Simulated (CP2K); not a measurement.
# [CF3]− (SMILES F[C-](F)F): levels of theory compared

Wanted: a comparison of 3 runs (GFN2-xTB, PM3, PM6) of [CF3]−. 

The calculation is run with CP2K 2026.2.

### 1 Starting point

[CF3]− has 4 atoms, charge -1, and is taken as a singlet. As SMILES, `F[C-](F)F`. The C2–F3 distance was set to 1.633 Å, away from the relaxed value.

Bond lengths: F1–C2 1.420 Å, C2–F4 1.420 Å. Angles: F1–C2–F4 100.0°. A long bond or contact: C2–F3 1.633 Å.

### 2 The energy at GFN2-xTB (run 1)

Input file molecule.xyz:

```xyz
4

F     -1.332641     0.178892     0.215614
C     -0.177241     0.039592    -0.597786
F      0.670200    -1.034400     0.293700
F      0.508159     1.236192    -0.260486
```

Input file gas.inp:

```
&GLOBAL
  PROJECT gas
  RUN_TYPE ENERGY
  PRINT_LEVEL MEDIUM
&END

&FORCE_EVAL
  METHOD QS
  &DFT
    CHARGE -1
    &QS
      METHOD XTB
      EPS_DEFAULT 1.0E-10
      &XTB
        GFN_TYPE TBLITE
        &TBLITE
          METHOD GFN2
        &END
        CHECK_ATOMIC_CHARGES F
      &END
    &END
    &POISSON
      PERIODIC NONE
      POISSON_SOLVER ANALYTIC
    &END
    &SCF
      SCF_GUESS ATOMIC
      EPS_SCF 1.0E-07
      MAX_SCF 150
      ADDED_MOS 8
      &DIAGONALIZATION
        ALGORITHM STANDARD
      &END
      &MIXING
        METHOD DIRECT_P_MIXING
        ALPHA 0.4
      &END
    &END
    &PRINT
      &MOMENTS
        PERIODIC F
        REFERENCE COM
        MAX_MOMENT 1
      &END
      &MO ON
        ENERGIES T
        OCCUPATION_NUMBERS T
        NDIGITS 6
        &EACH
          QS_SCF 0
        &END
        ADD_LAST NUMERIC
      &END
      &HIRSHFELD OFF
      &END
    &END
  &END
  &SUBSYS
    &CELL
      ABC 18 18.3 16.9
      PERIODIC NONE
    &END
    &TOPOLOGY
      COORD_FILE_NAME molecule.xyz
      COORD_FILE_FORMAT XYZ
      &CENTER_COORDINATES
      &END
    &END
  &END
&END
```

The run is started by

```bash
$ OMP_NUM_THREADS=1 cp2k.psmp -i gas.inp > gas.out 2>&1
```

Log:

```text
CP2K| version string:                                       CP2K version 2026.2
[...]
 GLOBAL| Method name                                                        CP2K
[...]
 GLOBAL| Run type                                                         ENERGY
[...]
                             - Atoms:                                          4
[...]
                             - Spherical basis functions:                     16
[...]
 Number of electrons:                                                         26
[...]
  *** SCF run converged in    13 steps ***
[...]
  Fermi energy:                                                 0.03884138203800
[...]
 TB_DIPOLE| Moment [Debye]         -0.57685590       0.57157003      -0.96442552
 TB_DIPOLE| Derivative [a.u.]       0.00000000       0.00000000       0.00000000
[...]
 ENERGY| Total FORCE_EVAL ( QS ) energy [hartree]            -16.510404306088788
[...]
```

Wall time 1.7 s (1 thread of AMD EPYC, shared host); peak memory 0.21 GiB.

### 3 The energy at PM3 (run 2)

Input file molecule.pdb:

```
HETATM    1 F    MOL A   1      -1.333   0.179   0.216  1.00  0.00           F
HETATM    2 C    MOL A   1      -0.177   0.040  -0.598  1.00  0.00           C
HETATM    3 F    MOL A   1       0.670  -1.034   0.294  1.00  0.00           F
HETATM    4 F    MOL A   1       0.508   1.236  -0.260  1.00  0.00           F
END
```

Input file mol.inp:

```
&GLOBAL
  PROJECT mol
  RUN_TYPE ENERGY
  PRINT_LEVEL MEDIUM
&END GLOBAL

&FORCE_EVAL
  METHOD QS
  &DFT
    CHARGE -1
    MULTIPLICITY 1
    ! Quickstep
    &QS
      METHOD PM3
      EPS_DEFAULT 1.0E-10
      &SE
        &COULOMB
          CUTOFF [angstrom] 50
          RC_RANGE [angstrom] 0
        &END COULOMB
        &EXCHANGE
          CUTOFF [angstrom] 50
          RC_RANGE [angstrom] 0
        &END EXCHANGE
      &END SE
    &END QS
    &POISSON
      PERIODIC NONE
      POISSON_SOLVER ANALYTIC
    &END POISSON
    ! self-consistent field
    &SCF
      SCF_GUESS ATOMIC
      EPS_SCF 1.0E-07
      MAX_SCF 80
      ADDED_MOS 4
      &DIAGONALIZATION
        ALGORITHM STANDARD
      &END DIAGONALIZATION
      &MIXING
        METHOD DIRECT_P_MIXING
        ALPHA 0.4
      &END MIXING
    &END SCF
    ! extra output
    &PRINT
      &MOMENTS
        PERIODIC F
        REFERENCE COM
        MAX_MOMENT 1
      &END MOMENTS
      &MO ON
        ENERGIES T
        OCCUPATION_NUMBERS T
        NDIGITS 6
        &EACH
          QS_SCF 0
        &END EACH
        ADD_LAST NUMERIC
      &END MO
      &HIRSHFELD OFF
      &END HIRSHFELD
    &END PRINT
  &END DFT
  &SUBSYS
    ! box in angstrom
    &CELL
      ABC [angstrom] 10 10.3 8.9
      PERIODIC NONE
    &END CELL
    &TOPOLOGY
      COORD_FILE_NAME molecule.pdb
      COORD_FILE_FORMAT PDB
      CONN_FILE_FORMAT OFF
      &CENTER_COORDINATES
      &END CENTER_COORDINATES
    &END TOPOLOGY
  &END SUBSYS
&END FORCE_EVAL
```

The run is started by

```bash
$ OMP_NUM_THREADS=1 cp2k.psmp mol.inp > mol.out
```

Log:

```text
CP2K| version string:                                       CP2K version 2026.2
[...]
 GLOBAL| Method name                                                        CP2K
[...]
 GLOBAL| Run type                                                         ENERGY
[...]
 *** WARNING in qs_environment.F:2210 :: More added MOs requested than     ***
 *** available. The full set of unoccupied MOs will be used. Use           ***
 *** 'ADDED_MOS -1' to always use all available MOs and to get rid of this ***
[...]
                             - Atoms:                                          4
[...]
                             - Spherical basis functions:                     16
[...]
 Number of electrons:                                                         26
[...]
     1 P_Mix/Diag. 0.40E+00    0.0     0.77052447       -50.5719023008 -5.06E+01
[...]
    19 DIIS/Diag.  0.30E-07    0.0     0.00000005       -52.9202245228 -2.13E-14
  *** SCF run converged in    19 steps ***
  Core-core repulsion energy [eV]:                           1418.30531398787230
  Core Hamiltonian energy [eV]:                             -2550.46823666994942
  Two-electron integral energy [eV]:                         -615.73924116350395
  Electronic energy [eV]:                                   -2858.33785725170128
  Total energy [eV]:                                        -1440.03254326382898
  Atomic reference energy [eV]:                              1433.64935877888138
  Heat of formation [kcal/mol]:                              -147.19974279758085
[...]
 SE_DIPOLE| Moment [Debye]          0.38493324      -1.09416539      -0.91596630
 SE_DIPOLE| Derivative [a.u.]       0.00000000       0.00000000       0.00000000
 ENERGY| Total FORCE_EVAL ( QS ) energy [hartree]            -52.920224522754964
[...]
```

It took 1.7 s on 1 thread of AMD EPYC, shared host; peak memory 0.21 GiB.

### 4 A single-point energy at PM6 (run 3)

molecule.pdb is that of step 3.

Input file mol.inp:

```
&GLOBAL
   PROJECT mol
   RUN_TYPE ENERGY
   PRINT_LEVEL MEDIUM
&END GLOBAL

&FORCE_EVAL
   METHOD QS
   &DFT
      CHARGE -1
      MULTIPLICITY 1
      ! Quickstep
      &QS
         METHOD PM6
         EPS_DEFAULT 1.0E-10
         &SE
            &COULOMB
               CUTOFF [angstrom] 50
               RC_RANGE [angstrom] 0
            &END COULOMB
            &EXCHANGE
               CUTOFF [angstrom] 50
               RC_RANGE [angstrom] 0
            &END EXCHANGE
         &END SE
      &END QS
      ! no periodic images
      &POISSON
         PERIODIC NONE
         POISSON_SOLVER ANALYTIC
      &END POISSON
      ! self-consistent field
      &SCF
         SCF_GUESS ATOMIC
         EPS_SCF 1.0E-06
         MAX_SCF 100
         &DIAGONALIZATION
            ALGORITHM STANDARD
         &END DIAGONALIZATION
         &MIXING
            METHOD DIRECT_P_MIXING
            ALPHA 0.4
         &END MIXING
      &END SCF
      &PRINT
         &MOMENTS
            PERIODIC F
            REFERENCE COM
            MAX_MOMENT 1
         &END MOMENTS
         &MO ON
            ENERGIES T
            OCCUPATION_NUMBERS T
            NDIGITS 6
            &EACH
               QS_SCF 0
            &END EACH
            ADD_LAST NUMERIC
         &END MO
         &HIRSHFELD OFF
         &END HIRSHFELD
      &END PRINT
   &END DFT
   ! structure
   &SUBSYS
      ! box in angstrom
      &CELL
         ABC [angstrom] 14 14.3 12.9
         PERIODIC NONE
      &END CELL
      &TOPOLOGY
         COORD_FILE_NAME molecule.pdb
         COORD_FILE_FORMAT PDB
         CONN_FILE_FORMAT OFF
         &CENTER_COORDINATES
         &END CENTER_COORDINATES
      &END TOPOLOGY
   &END SUBSYS
&END FORCE_EVAL
```

The run is started by

```bash
$ OMP_NUM_THREADS=1 cp2k.psmp mol.inp > mol.out
```

Log:

```text
CP2K| version string:                                       CP2K version 2026.2
[...]
 GLOBAL| Method name                                                        CP2K
[...]
 GLOBAL| Run type                                                         ENERGY
[...]
                             - Atoms:                                          4
[...]
                             - Spherical basis functions:                     16
[...]
 Number of electrons:                                                         26
[...]
     1 P_Mix/Diag. 0.40E+00    0.0     0.80330847       -54.0179684732 -5.40E+01
[...]
    16 DIIS/Diag.  0.13E-06    0.0     0.00000020       -56.4839478268 -4.13E-12
  *** SCF run converged in    16 steps ***
  Core-core repulsion energy [eV]:                           1489.68175930949724
  Core Hamiltonian energy [eV]:                             -2654.99601489562474
  Two-electron integral energy [eV]:                         -743.38426092571729
  Electronic energy [eV]:                                   -3026.68814535848333
  Total energy [eV]:                                        -1537.00638604898609
  Atomic reference energy [eV]:                              1529.54226677888187
  Heat of formation [kcal/mol]:                              -172.12669308880669
[...]
 SE_DIPOLE| Moment [Debye]          0.78094817      -1.10266353       0.61005490
 SE_DIPOLE| Derivative [a.u.]       0.00000000       0.00000000       0.00000000
 ENERGY| Total FORCE_EVAL ( QS ) energy [hartree]            -56.483947826808546
[...]
```

It took 1.6 s on 1 thread of AMD EPYC, shared host; peak memory 0.21 GiB.

### 5 Overview of the runs

```
run     level  iteration cap              cell  energy (Eh)  HOMO energy (eV)  LUMO energy (eV)  HOMO–LUMO gap (eV)  wall time
  1  GFN2-xTB            150  (18, 18.3, 16.9)   -16.510404             -4.30              1.95                6.25      1.7 s
  2       PM3             80   (10, 10.3, 8.9)   -52.920225             -3.89              7.84               11.74      1.7 s
  3       PM6            100  (14, 14.3, 12.9)   -56.483948             -5.07                 –                   –      1.6 s
```

### 6 What came out

| quantity | value |
| --- | --- |
| run 3: total energy | -56.48395 Eh |
| run 3: HOMO energy | -5.07 eV |
| run 3: heat of formation | -172.1 kcal/mol |

Force-field and semi-empirical energies have zeros of their own, so their totals don't compare. All runs together took 4.9 s, the longest 1.7 s.
